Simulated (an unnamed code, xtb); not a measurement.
**C2H5B−: which of two isomers lies lower**

Structure a is the doublet with the links of `[BH3-][C]=C` and structure b is the doublet with the links of `[CH2][BH-]=C`. Both are isolated ions in the gas phase, relaxed with PBE0-D3(BJ)/def2-SVPD; the shapes shown needn't be the lowest conformers.

a (Å):

```xyz
8

C    -1.1175    1.2009    1.7394
C    -1.8150    0.3514    1.0021
B    -0.0297    2.3196    1.9198
H     0.8717    1.9388    2.6861
H     0.4797    2.5899    0.8050
H    -0.5348    3.3547    2.3868
H    -1.6646    0.2686   -0.0942
H    -2.5836   -0.3259    1.4110
```

b (Å):

| atom | x (Å) | y (Å) | z (Å) |
| --- | --- | --- | --- |
| C | -0.4757 | 2.7025 | 1.8609 |
| C | -0.7748 | 0.2390 | 0.9633 |
| B | -1.2603 | 1.4213 | 1.7596 |
| H | -0.7906 | 3.5895 | 2.4296 |
| H | -2.3456 | 1.3367 | 2.3535 |
| H | 0.4946 | 2.8398 | 1.3568 |
| H | 0.1804 | 0.2518 | 0.4138 |
| H | -1.3131 | -0.7144 | 0.8615 |

Runs give these differences E(b) − E(a): GFN2-xTB +0.031 eV; HF/STO-3G −0.055 eV (at GFN2-xTB geometries); r2SCAN-D4/def2-SVPD −0.674 eV (at GFN2-xTB geometries).

Problem. Estimate E(b) − E(a) at the level CCSD(T)/def2-SVPD.

Solution. Calculated at CCSD(T)/def2-SVPD: E(b) − E(a) = −0.648 eV, so structure b lies lower.

How the difference moves with the method:

```csv
level,geometry,E(b) − E(a) (eV),departure from the last row (eV),"job, with rough time for the two"
GFN2-xTB,GFN2-xTB,+0.031,+0.679,optimisation
HF/STO-3G,GFN2-xTB,−0.055,+0.593,"single point, 1.2 s"
r2SCAN-D4/def2-SVPD,GFN2-xTB,−0.674,−0.026,"single point, 11 s"
PBE0-D3(BJ)/def2-SVPD,PBE0-D3(BJ)/def2-SVPD,−0.612,+0.036,"optimisation, 2.7 min"
HF/def2-SVPD,PBE0-D3(BJ)/def2-SVPD,−0.550,+0.098,part of the CCSD(T) run
MP2/def2-SVPD,PBE0-D3(BJ)/def2-SVPD,−0.692,−0.044,part of the CCSD(T) run
CCSD(T)/def2-SVPD,PBE0-D3(BJ)/def2-SVPD,−0.648,,"single point, 40 s"
```

As drawn, b has 1 C=B, 2 C–H in place of 1 C=C, 2 B–H.

GFN2-xTB puts the two in the other order. The largest departure from CCSD(T)/def2-SVPD is that of GFN2-xTB, 0.679 eV. MP2 in a larger basis moves the difference by −0.031 eV, a step that isn't added because spin contamination makes open-shell MP2 unreliable in this search.

With harmonic frequencies from PBE0-D3(BJ)/def2-SVPD (ideal gas, rigid rotor, one conformer each, 298.15 K, 1 atm): on the last row, ΔE + ΔZPE = −0.542, ΔH = −0.555, ΔG = −0.509 eV.

Open shells are spin-unrestricted, with notable spin contamination under HF/STO-3G, HF/def2-SVPD, MP2/def2-SVPD, CCSD(T)/def2-SVPD. The correlated steps freeze 3 core orbitals. Codes used: unnamed code, xtb 6.7.1; the last row on 2 threads of Intel(R) Xeon(R) Processor @ 2.50GHz (Skylake/Cascade Lake) on a shared host.
